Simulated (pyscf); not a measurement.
HO–Zn–OH (SMILES [OH][Zn][OH]) + H₃C–CH₃ (SMILES CC) → H₃C–CH₂–Zn–OH (SMILES C[CH2][Zn][OH]) + H₂O (SMILES O), a four-centre exchange (singlet surface; O–Zn, C–H broken, C–Zn, H–O formed). Optimised with ωB97X-D3(BJ)/def2-SVP in PySCF. Energies in kJ/mol from the separated reactants.

Small-basis levels: PySCF, no dispersion term, spherical d functions. 

### Question
Quick B3LYP/6-31G*+LANL2DZ single points give ΔE‡ = 139.8 kJ/mol and ΔE = +93.2 kJ/mol. What does ωB97M-D3(BJ)/def2-TZVP give, and how far is the quick result from it?

### Answer
ωB97M-D3(BJ)/def2-TZVP gives ΔE‡ = 149.6 kJ/mol and ΔE = +58.2 kJ/mol. B3LYP/6-31G*+LANL2DZ lies 9.8 kJ/mol under it in the barrier and 35.0 kJ/mol over it in the reaction energy, so on this step it does not hold to within 12.6 kJ/mol. ωB97M-D3(BJ)/def2-TZVP has limits of its own. On the product side the descent ends in a bound adduct (not fully relaxed), 54.8 kJ/mol under the separated species and 142.4 kJ/mol under the saddle at ωB97X-D3(BJ)/def2-TZVP. One saddle was located; it need not be the lowest between these sides. In the def2 sets elements up to Kr have no core potential.
